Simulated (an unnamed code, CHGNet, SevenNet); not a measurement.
**How the lattice constant a of chalcopyrite AgAlSe2 moves with the method**

No measured value is used here.

| level (code) | value (Å) |
|---|---|
| CHGNet 0.3.0 | 6.023 |
| CHGNet-r²SCAN | 6.128 |
| SevenNet-l3i5 | 6.055 |
| LDA (unnamed code) | 5.826 |
| PBE (unnamed code) | 6.029 |
| PBEsol (unnamed code) | … |
| r²SCAN (unnamed code) | 6.003 |
| HSE06 (unnamed code) | … |

Q: Some entries are withheld; supply them.

A: 
- PBEsol (unnamed code), value (Å): 5.907
- HSE06 (unnamed code), value (Å): 6.009

Cutoffs and k meshes differ between the levels. The unnamed code's density-functional and Hartree–Fock values are scalar-relativistic unless marked +SOC, with PAW data made under PBE.

Machine-learned potentials (CHGNet 0.3.0, CHGNet-r²SCAN, SevenNet-l3i5) are trained on DFT data: a solid inside that data is no test of them.
